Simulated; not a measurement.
# Molecular dynamics of BFH3N

Input file:

```yaml
crystal:
  periodic: [false, false, false]
  atoms:
    - { symbol: B, position_ang: [-0.069339, -0.017781, -0.029289] }
    - { symbol: H, position_ang: [0.000143, -0.450817, 1.088598] }
    - { symbol: F, position_ang: [1.050766, 0.467028, -0.614917] }
    - { symbol: "N", position_ang: [-1.275564, -0.00283, -0.737297] }
    - { symbol: H, position_ang: [-2.144634, -0.353336, -0.347029] }
    - { symbol: H, position_ang: [-1.363171, 0.357736, -1.685066] }
basis:
  gaussian: { orbitals: def2-mTZVP }
hamiltonian:
  xc: pbe
md:
  timestep: 4.0
  n_steps: 40
  ensemble: nve
  temperature: 2000.0
  initial_velocities: maxwell_boltzmann
  seed: 844194
```

Command:

```bash
$ dft run input.yaml --threads 1 --pin off --max-ram 2048MiB --backend cpu --events-out ev --progress --plain --runs-dir out
```

It starts from a relaxed structure.

Output, in part (step lines, the closing report, with atoms numbered from 0):

```
md step     0: t =     0.00 fs  T =  2000.0 K  F+E_penalty+E_count = -4930.97185817 eV  E_kin = 1.034080 eV  conserved = -4929.93777818 eV  (24 SCF iters)
md step     1: t =     4.00 fs  T = 19731.1 K  F+E_penalty+E_count = -4927.53491615 eV  E_kin = 10.201770 eV  conserved = -4917.33314660 eV  (34 SCF iters)
md step     2: t =     8.00 fs  T = 126313.2 K  F+E_penalty+E_count = -4917.83932148 eV  E_kin = 65.308984 eV  conserved = -4852.53033713 eV  (44 SCF iters)
md step     3: t =    12.00 fs  T = 255019.2 K  F+E_penalty+E_count = -4910.29147565 eV  E_kin = 131.855147 eV  conserved = -4778.43632843 eV  (162 SCF iters)
md step     4: t =    16.00 fs  T = 263451.7 K  F+E_penalty+E_count = -4908.97386147 eV  E_kin = 136.215052 eV  conserved = -4772.75880921 eV  (92 SCF iters)
md step     5: t =    20.00 fs  T = 266814.6 K  F+E_penalty+E_count = -4908.92535983 eV  E_kin = 137.953801 eV  conserved = -4770.97155872 eV  (116 SCF iters)
md step     6: t =    24.00 fs  T = 260363.9 K  F+E_penalty+E_count = -4905.58574335 eV  E_kin = 134.618532 eV  conserved = -4770.96721148 eV  (1348 SCF iters)
md step     7: t =    28.00 fs  T = 256969.7 K  F+E_penalty+E_count = -4903.90644256 eV  E_kin = 132.863591 eV  conserved = -4771.04285148 eV  (306 SCF iters)
md step     8: t =    32.00 fs  T = 255031.6 K  F+E_penalty+E_count = -4902.92683554 eV  E_kin = 131.861543 eV  conserved = -4771.06529283 eV  (266 SCF iters)
md step     9: t =    36.00 fs  T = 253767.3 K  F+E_penalty+E_count = -4902.28178326 eV  E_kin = 131.207842 eV  conserved = -4771.07394143 eV  (356 SCF iters)
md step    10: t =    40.00 fs  T = 252898.6 K  F+E_penalty+E_count = -4901.83742289 eV  E_kin = 130.758671 eV  conserved = -4771.07875169 eV  (408 SCF iters)
md step    11: t =    44.00 fs  T = 252284.5 K  F+E_penalty+E_count = -4901.52290726 eV  E_kin = 130.441196 eV  conserved = -4771.08171147 eV  (603 SCF iters)
md step    12: t =    48.00 fs  T = 251840.9 K  F+E_penalty+E_count = -4901.29545155 eV  E_kin = 130.211819 eV  conserved = -4771.08363219 eV  (501 SCF iters)
md step    13: t =    52.00 fs  T = 251514.2 K  F+E_penalty+E_count = -4901.12780137 eV  E_kin = 130.042902 eV  conserved = -4771.08489922 eV  (833 SCF iters)
md step    14: t =    56.00 fs  T = 251269.4 K  F+E_penalty+E_count = -4901.00208182 eV  E_kin = 129.916342 eV  conserved = -4771.08574028 eV  (2664 SCF iters)
md step    15: t =    60.00 fs  T = 251083.3 K  F+E_penalty+E_count = -4900.90643385 eV  E_kin = 129.820091 eV  conserved = -4771.08634274 eV  (1759 SCF iters)
md step    16: t =    64.00 fs  T = 250940.0 K  F+E_penalty+E_count = -4900.83273547 eV  E_kin = 129.745997 eV  conserved = -4771.08673891 eV  (1764 SCF iters)
md step    17: t =    68.00 fs  T = 250828.5 K  F+E_penalty+E_count = -4900.77537154 eV  E_kin = 129.688341 eV  conserved = -4771.08703037 eV  (1413 SCF iters)
md step    18: t =    72.00 fs  T = 250740.8 K  F+E_penalty+E_count = -4900.73025219 eV  E_kin = 129.643009 eV  conserved = -4771.08724365 eV  (1337 SCF iters)
md step    19: t =    76.00 fs  T = 250671.1 K  F+E_penalty+E_count = -4900.69439987 eV  E_kin = 129.607003 eV  conserved = -4771.08739641 eV  (1123 SCF iters)
md step    20: t =    80.00 fs  T = 250615.3 K  F+E_penalty+E_count = -4900.66566187 eV  E_kin = 129.578157 eV  conserved = -4771.08750474 eV  (1113 SCF iters)
md step    21: t =    84.00 fs  T = 250570.4 K  F+E_penalty+E_count = -4900.64249443 eV  E_kin = 129.554916 eV  conserved = -4771.08757867 eV  (686 SCF iters)
md step    22: t =    88.00 fs  T = 250534.2 K  F+E_penalty+E_count = -4900.62381406 eV  E_kin = 129.536184 eV  conserved = -4771.08762991 eV  (788 SCF iters)
md step    23: t =    92.00 fs  T = 250505.2 K  F+E_penalty+E_count = -4900.60885534 eV  E_kin = 129.521190 eV  conserved = -4771.08766572 eV  (866 SCF iters)
md step    24: t =    96.00 fs  T = 250482.3 K  F+E_penalty+E_count = -4900.59707497 eV  E_kin = 129.509384 eV  conserved = -4771.08769080 eV  (782 SCF iters)
md step    25: t =   100.00 fs  T = 250464.9 K  F+E_penalty+E_count = -4900.58808855 eV  E_kin = 129.500381 eV  conserved = -4771.08770801 eV  (676 SCF iters)
md step    26: t =   104.00 fs  T = 250452.4 K  F+E_penalty+E_count = -4900.58162940 eV  E_kin = 129.493910 eV  conserved = -4771.08771946 eV  (843 SCF iters)
md step    27: t =   108.00 fs  T = 250444.4 K  F+E_penalty+E_count = -4900.57751940 eV  E_kin = 129.489793 eV  conserved = -4771.08772617 eV  (836 SCF iters)
md step    28: t =   112.00 fs  T = 250440.8 K  F+E_penalty+E_count = -4900.57565395 eV  E_kin = 129.487925 eV  conserved = -4771.08772900 eV  (831 SCF iters)
md step    29: t =   116.00 fs  T = 250441.5 K  F+E_penalty+E_count = -4900.57599211 eV  E_kin = 129.488264 eV  conserved = -4771.08772805 eV  (488 SCF iters)
md step    30: t =   120.00 fs  T = 250446.4 K  F+E_penalty+E_count = -4900.57855340 eV  E_kin = 129.490830 eV  conserved = -4771.08772318 eV  (613 SCF iters)
md step    31: t =   124.00 fs  T = 250455.9 K  F+E_penalty+E_count = -4900.58341937 eV  E_kin = 129.495705 eV  conserved = -4771.08771427 eV  (805 SCF iters)
md step    32: t =   128.00 fs  T = 250470.1 K  F+E_penalty+E_count = -4900.59073787 eV  E_kin = 129.503037 eV  conserved = -4771.08770056 eV  (922 SCF iters)
md step    33: t =   132.00 fs  T = 250489.4 K  F+E_penalty+E_count = -4900.60073362 eV  E_kin = 129.513053 eV  conserved = -4771.08768100 eV  (386 SCF iters)
md step    34: t =   136.00 fs  T = 250514.6 K  F+E_penalty+E_count = -4900.61372436 eV  E_kin = 129.526070 eV  conserved = -4771.08765398 eV  (1006 SCF iters)
md step    35: t =   140.00 fs  T = 250546.4 K  F+E_penalty+E_count = -4900.63014544 eV  E_kin = 129.542528 eV  conserved = -4771.08761711 eV  (494 SCF iters)
md step    36: t =   144.00 fs  T = 250586.1 K  F+E_penalty+E_count = -4900.65058607 eV  E_kin = 129.563019 eV  conserved = -4771.08756686 eV  (265 SCF iters)
md step    37: t =   148.00 fs  T = 250635.0 K  F+E_penalty+E_count = -4900.67584308 eV  E_kin = 129.588345 eV  conserved = -4771.08749790 eV  (264 SCF iters)
md step    38: t =   152.00 fs  T = 250695.5 K  F+E_penalty+E_count = -4900.70700163 eV  E_kin = 129.619600 eV  conserved = -4771.08740198 eV  (261 SCF iters)
md step    39: t =   156.00 fs  T = 250770.3 K  F+E_penalty+E_count = -4900.74555960 eV  E_kin = 129.658293 eV  conserved = -4771.08726613 eV  (264 SCF iters)
md step    40: t =   160.00 fs  T = 250863.7 K  F+E_penalty+E_count = -4900.79362202 eV  E_kin = 129.706552 eV  conserved = -4771.08706978 eV  (2362 SCF iters)
Total energy: -4900.79371254 eV, -180.1008470584 hartree
Atom 0 at     3.874049     0.120903     1.119184 Å, force     0.305569     0.171508    -0.428859 eV/Å
Atom 1 at     3.982965   -11.647655    29.376340 Å, force    -0.000001     0.000000     0.000001 eV/Å
Atom 2 at     6.057183     1.334470    -1.944220 Å, force    -0.305912    -0.170871     0.429269 eV/Å
Atom 3 at    -3.010624     7.589457     9.797377 Å, force     0.000343    -0.000638    -0.000409 eV/Å
Atom 4 at  -135.873001  -135.200208   -34.591859 Å, force     0.000000     0.000000    -0.000000 eV/Å
Atom 5 at    15.843732    23.063801  -129.378312 Å, force     0.000001    -0.000000    -0.000000 eV/Å
Dipole moment:    -0.718724    -1.089153     0.469642 e Å
```

All steps were run. The conserved energy changed by up to 26000 meV per atom, so the integration failed: the time step of 4 fs is too long for the fastest motions that this run met, and the later frames carry no physical meaning.

Parted: B1–H2 1.20 → 30.61 Å, B1–F3 1.35 → 3.95 Å, B1–N4 1.40 → 13.36 Å, N4–H5 1.02 → 200.03 Å, N4–H6 1.02 → 141.30 Å. It ends as B + F + H + H + H + N. Pairs count as bonded within 1.25 times the sum of covalent radii (0.12 Å more for H–H).

Last frame:

```xyz
6
Properties=species:S:1:pos:R:3
B 3.874 0.121 1.119
H 3.983 -11.648 29.376
F 6.057 1.335 -1.944
N -3.011 7.590 9.797
H -135.873 -135.200 -34.592
H 15.844 23.064 -129.378
```

Run time: 9 min on 1 thread of Arm Neoverse V2, with other jobs on the host, peak memory 0.099 GiB.
